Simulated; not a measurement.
Gas-phase electronic energies from the program, PBE0-D4/def2-TZVP geometries. CCSD(T)/CBS is the MP2 limit (def2-TZVPP, def2-QZVPP) plus CCSD(T) − MP2 in def2-TZVPP, frozen cores. This one scheme is used for every species. One conformer a species, not always the lowest.

`CC1(C)C=N1` + `N=CS` → `C/N=C/S` + `CC1C=N1`  (substitution at a C–C bond)

```tsv
level	ΔE (kJ/mol)
SCS-MP2/def2-TZVPP	36.1
CCSD/def2-TZVPP	36.0
```

Problem. What does CCSD(T)/CBS give? (An estimate is asked.)

Solution. The program gave: +37.2 kJ/mol. The listed levels differ from it by -1.1, -1.2 kJ/mol.

Largest T1 diagnostic among the species: 0.014.

The D4 term adds +3.5 kJ/mol with B3LYP and +1.8 kJ/mol with PBE0; it sums over pairs of atoms, weighted by their polarisabilities, and B3LYP, whose exchange is more repulsive, gets the larger term. In def2-TZVPP, CCSD(T) changes the Hartree–Fock value by +8.0 kJ/mol (the triples alone add +0.9 kJ/mol) and MP2 changes it by +10.4 kJ/mol.

B3LYP here is the variant with VWN-RPA as its local correlation; programs differ in this.

CCSD(T)/CBS has its own doubt, a few kJ/mol and more with outer-core shells, so smaller differences from it don't rank the levels.

Wall-clock times of runs on species here (6 to 12 atoms): PBE0-D4/def2-TZVPP single point (4 runs), 1.2 to 2.8 s each on 2 to 4 threads; PBE0-D4/def2-TZVP vibrational analysis (2 runs), 97 s to 2.2 min each on 2 threads. They ran on various AMD EPYC and Arm Neoverse processors. The hosts were shared with other jobs. The program was a development build.
